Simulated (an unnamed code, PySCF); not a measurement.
Complex: CH4 (SMILES C) (first 5 atoms) with C2H6 (SMILES CC); geometry from B3LYP-D3(BJ)/def2-TZVP, rigid monomers moved along the line of their centres of mass till C1···H9 is 3.48 Å.
(charge 0, multiplicity 1):
```xyz
13

C     -0.028     0.023     0.129
H     -0.985    -0.496     0.093
H      0.267     0.311    -0.879
H     -0.119     0.912     0.751
H      0.727    -0.638     0.554
C     -0.391    -0.660     4.390
C      0.436     0.622     4.364
H      0.206    -1.510     4.728
H     -0.778    -0.902     3.399
H     -1.244    -0.568     5.065
H      0.822     0.867     5.356
H     -0.160     1.472     4.024
H      1.290     0.530     3.691
```

Monomers are frozen at their geometry in the pair; levels with a basis set take the counterpoise correction. Rows marked so take none.

Frozen-core correlation. Rows in 6-31G* carry no dispersion term and start afresh at each structure (6-31G* with six Cartesian d functions).

Run with the unnamed code (Gaussian basis) for Hartree–Fock, density functionals and correlated methods; PySCF for 6-31G* rows, the dispersion terms. Values without a source in brackets are computed.

```
level                            interaction energy (kcal/mol)
-------------------------------  -----------------------------
PBE/def2-TZVPPD                                          -0.26
r2SCAN/def2-TZVPPD                                       -0.26
r2SCAN-D3(BJ)/def2-TZVPPD                                -0.57
r2SCAN-D4/def2-TZVPPD                                    -0.53
B3LYP/6-31G* (no counterpoise)                               ?
M06-2X/6-31G* (no counterpoise)                          -0.62
wB97X-V/def2-TZVPPD                                      -0.60
SCS-MP2/aug-cc-pVDZ                                          ?
CCSD(T)/aug-cc-pVDZ                                      -0.53
```

Q: Fill in the missing entries.

A: 
- B3LYP/6-31G* (no counterpoise), interaction energy (kcal/mol): 0.02
- SCS-MP2/aug-cc-pVDZ, interaction energy (kcal/mol): -0.37

The unnamed code is an electronic-structure program.
